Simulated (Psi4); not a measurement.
# triplet CN−: levels of theory compared

Wanted: a comparison of 5 runs (U-wB97X/aug-cc-pVTZ, UB3LYP/aug-cc-pVTZ, UM06-2X/aug-cc-pVTZ, UM06-L/aug-cc-pVTZ, UPBE0/aug-cc-pVTZ) of triplet CN−. 

The calculation is run with Psi4 1.11.

1 further run of the same task is left out (it didn't finish).

## (1) Starting point

CN−: 2 atoms, total charge -1, spin state triplet. SMILES of the parent species: `[C-]#N`. The coordinates come from a PBE0-D4/def2-TZVPD relaxation. That shape belongs to the parent species and isn't relaxed for this state.

Bond lengths: C1–N2 1.170 Å.

## (2) The energy at U-wB97X/aug-cc-pVTZ (run 1)

Contents of cn.xyz:

```xyz
2
CN
C      0.499700    -0.161700     0.257300
N     -0.499700     0.161700    -0.257300
```

Contents of job.py:

```python
import psi4

psi4.set_memory(1600000000)
psi4.set_num_threads(1)
psi4.set_output_file('cn.out', False)

with open('cn.xyz') as f:
    atoms = ''.join(f.readlines()[2:])
geom = psi4.geometry('-1 3\n' + atoms + 'symmetry c1')

options = {'basis': 'aug-cc-pVTZ', 'reference': 'uks', 'puream': True, 'e_convergence': 1e-09, 'd_convergence': 1e-08, 'scf_type': 'pk', 'dft_radial_points': 99, 'dft_spherical_points': 590, 'maxiter': 200}
psi4.set_options(options)

e, wfn = psi4.energy("wb97x", return_wfn=True)
psi4.oeprop(wfn, "MAYER_INDICES", "DIPOLE", "LOWDIN_CHARGES")
print(f'total energy {e:.8f} hartree = {e * 27.211386:.5f} eV')
```

The run is started by

```
$ python job.py
```

cn.out:

```text
[...]
  Running in c1 symmetry.
[...]
  Nuclear repulsion =   19.000956281889884
[...]
  Multiplicity = 3
[...]
  Nalpha       = 8
  Nbeta        = 6
[...]
    Number of basis functions: 92
[...]
   @UKS iter   1:   -92.39853333498387   -5.27966e-01   7.58089e-03 DIIS/ADIIS
[...]
   @UKS iter  18:   -92.64951866483177   -1.44098e-11   7.83134e-09 DIIS
[...]
   @S^2 Observed:                2.008189514E+00
[...]
  @UKS Final Energy:   -92.64951866483177
   => Energetics <=
    Nuclear Repulsion Energy =             19.0009562818898843
    One-Electron Energy =                -165.0032882773108440
    Two-Electron Energy =                  61.9833844159904785
    DFT Exchange-Correlation Energy =      -8.6305710854012947
    Empirical Dispersion Energy =           0.0000000000000000
    VV10 Nonlocal Energy =                  0.0000000000000000
    Total Energy =                        -92.6495186648317599
[...]
 Multipole Moments:
 ------------------------------------------------------------------------------------
     Multipole            Electronic (a.u.)      Nuclear  (a.u.)        Total (a.u.)
 ------------------------------------------------------------------------------------
 L = 1.  Multiply by 2.5417464519 to convert [e a0] to [Debye]
 Dipole X            :         -0.0000000           -0.0000000           -0.0000000
 Dipole Y            :          0.0000000            0.0000000            0.0000000
 Dipole Z            :         -1.3214679            0.0015679           -1.3199001
 Magnitude           :                                                    1.3199001
[...]
```

The script printed:

```text
total energy -92.64951866 hartree = -2521.12182 eV
```

It took 14 s on 1 thread of Intel Xeon Platinum 8488C (Sapphire Rapids), shared host; peak memory 0.73 GiB.

## (3) The energy at UB3LYP/aug-cc-pVTZ (run 2)

Contents of job.inp:

```
memory 1600 mb

molecule {
  -1 3
  C      0.499700    -0.161700     0.257300
  N     -0.499700     0.161700    -0.257300
  symmetry c1
  no_reorient
  no_com
}

set {
  basis aug-cc-pVTZ
  reference uks
  puream true
  e_convergence 1e-09
  d_convergence 1e-06
  scf_type pk
  dft_radial_points 99
  dft_spherical_points 590
  maxiter 150
  level_shift 0.3
  level_shift_cutoff 1e-09
}

energy_value, wavefunction = energy('b3lyp', return_wfn=True)
oeprop(wavefunction, 'MAYER_INDICES', 'WIBERG_LOWDIN_INDICES', 'DIPOLE', title='B3LYP')
```

The run is started by

```
$ psi4 job.inp job.out -n 1
```

job.out:

```text
[...]
  Running in c1 symmetry.
[...]
  Nuclear repulsion =   19.000956281889881
[...]
  Multiplicity = 3
[...]
  Nalpha       = 8
  Nbeta        = 6
[...]
    Number of basis functions: 92
[...]
   @UKS iter   1:   -92.30819345603940   -1.48123e-01   9.34995e-03 DIIS/ADIIS/SHIFT
[...]
   @UKS iter  41:   -92.69841961201726   -8.55309e-10   2.87010e-07 DIIS/SHIFT
[...]
   @S^2 Observed:                2.005626174E+00
[...]
  @UKS Final Energy:   -92.69841961201726
   => Energetics <=
    Nuclear Repulsion Energy =             19.0009562818898807
    One-Electron Energy =                -164.9644195915325895
    Two-Electron Energy =                  63.2273990503566097
    DFT Exchange-Correlation Energy =      -9.9623553527311444
    Empirical Dispersion Energy =           0.0000000000000000
    VV10 Nonlocal Energy =                  0.0000000000000000
    Total Energy =                        -92.6984196120172612
[...]
 Multipole Moments:
 ------------------------------------------------------------------------------------
     Multipole            Electronic (a.u.)      Nuclear  (a.u.)        Total (a.u.)
 ------------------------------------------------------------------------------------
 L = 1.  Multiply by 2.5417464519 to convert [e a0] to [Debye]
 Dipole X            :         -0.2309814           -0.9442961           -1.1752776
 Dipole Y            :          0.0747442            0.3055687            0.3803130
 Dipole Z            :         -0.1189344           -0.4862265           -0.6051609
 Magnitude           :                                                    1.3755490
[...]
```

It took 23 s on 1 thread of Intel Xeon Platinum 8488C (Sapphire Rapids), shared host; peak memory 0.67 GiB.

Runs 3 to 4 aren't shown in full; the table further down has their settings and results.

## (4) A single-point energy at UPBE0/aug-cc-pVTZ (run 5)

Contents of cn.in:

```
memory 1600 mb

molecule {
  -1 3
  C      0.499700    -0.161700     0.257300
  N     -0.499700     0.161700    -0.257300
  symmetry c1
  no_reorient
  no_com
}

set basis aug-cc-pVTZ
set reference uks
set puream true
set e_convergence 1e-09
set d_convergence 1e-08
set scf_type pk
set dft_radial_points 99
set dft_spherical_points 590
set maxiter 200

energy_value = energy("pbe0")
print_variables()
```

The run is started by

```
$ psi4 -n 1 cn.in cn.out
```

cn.out:

```text
[...]
  Running in c1 symmetry.
[...]
  Nuclear repulsion =   19.000956281889881
[...]
  Multiplicity = 3
[...]
  Nalpha       = 8
  Nbeta        = 6
[...]
    Number of basis functions: 92
[...]
   @UKS iter   1:   -92.23743320287539   -2.24162e-01   8.67130e-03 ADIIS/DIIS
[...]
   @UKS iter  14:   -92.58132182229804   -9.57812e-12   8.42356e-09 DIIS
[...]
   @S^2 Observed:                2.008538466E+00
[...]
  @UKS Final Energy:   -92.58132182229804
   => Energetics <=
    Nuclear Repulsion Energy =             19.0009562818898807
    One-Electron Energy =                -164.8739160525104808
    Two-Electron Energy =                  62.5450044784348620
    DFT Exchange-Correlation Energy =      -9.2533665301122952
    Empirical Dispersion Energy =           0.0000000000000000
    VV10 Nonlocal Energy =                  0.0000000000000000
    Total Energy =                        -92.5813218222980367
[...]
 Multipole Moments:
 ------------------------------------------------------------------------------------
     Multipole            Electronic (a.u.)      Nuclear  (a.u.)        Total (a.u.)
 ------------------------------------------------------------------------------------
 L = 1.  Multiply by 2.5417464519 to convert [e a0] to [Debye]
 Dipole X            :         -0.2412364           -0.9442961           -1.1855325
 Dipole Y            :          0.0780627            0.3055687            0.3836314
 Dipole Z            :         -0.1242148           -0.4862265           -0.6104413
 Magnitude           :                                                    1.3875514
[...]
```

Run time: 10 s. Hardware: 1 thread of Intel Xeon Platinum 8488C (Sapphire Rapids), shared host; peak memory 0.67 GiB.

## (5) The series

```
run                level  density convergence threshold  iteration cap  energy (Eh)  HOMO energy (eV)   ⟨S²⟩  wall time
  1  U-wB97X/aug-cc-pVTZ                          1e-08            200   -92.649519              1.71  2.008       14 s
  2   UB3LYP/aug-cc-pVTZ                          1e-06            150   -92.698420              2.87  2.006       23 s
  3  UM06-2X/aug-cc-pVTZ                          1e-08            200   -92.651332              2.51  2.008       21 s
  4   UM06-L/aug-cc-pVTZ                          1e-08            200   -92.682464              3.20  2.011       76 s
  5    UPBE0/aug-cc-pVTZ                          1e-08            200   -92.581322              2.73  2.009       10 s
```

## (6) What came out

| quantity | value |
| --- | --- |
| run 5: total energy | -92.58132 Eh |
| run 5: HOMO energy (highest over α and β) | 2.73 eV |
| run 5: ⟨S²⟩ | 2.009 |

What this shows: Totals of different functionals can't be ranked against each other. In runs 1, 2, 3, 4, 5 the HOMO lies above zero, so the outermost electron may be held by the basis alone. All runs together took 2.4 min, the longest 76 s.
